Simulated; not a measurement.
Reaction: CH3 (SMILES [CH3], doublet) → CH3- (SMILES [CH3-]) (an electron is taken up)
Each species at its own B3LYP-D3(BJ)/def2-TZVP minimum.

Total energies in hartree. Radicals and triplets start from unrestricted determinants; spin-orbit coupling is neglected. Correlated methods leave the cores frozen. No relativity.

```csv
species,HF/aug-cc-pVTZ,CCSD(T)/aug-cc-pVTZ,HF/aug-cc-pVQZ,CCSD(T)/aug-cc-pVQZ,CCSDT(Q)/aug-cc-pVTZ
"1: CH3 (SMILES [CH3], doublet)",-39.57796,-39.76366,-39.58038,-39.77334,-39.76427
2: CH3- (SMILES [CH3-]),-39.52217,-39.76266,-39.52458,-39.77315,-39.76354
```

Q: Work out the adiabatic electron affinity (0 K, harmonic B3LYP-D3(BJ) zero-point energies), positive where energy is released in eV: take Hartree-Fock from aug-cc-pVQZ, extrapolate the CCSD(T) correlation energy as X^-3 (X = 3, 4), and add CCSDT(Q) - CCSD(T) in aug-cc-pVTZ. The further terms named in the bracket sum to +0.00155 hartree. 1 hartree = 27.211 eV.

A: 
Species 1: correlation (64·(-0.19296) - 27·(-0.18570))/37 = -0.19826; step -0.00061; E1 = -39.58038 + (-0.19826) + (-0.00061) = -39.77925
Species 2: correlation (64·(-0.24857) - 27·(-0.24049))/37 = -0.25447; step -0.00088; E2 = -39.52458 + (-0.25447) + (-0.00088) = -39.77993
+1·E1 -1·E2 +0.00155 = 0.00223 hartree = 0.06 eV.
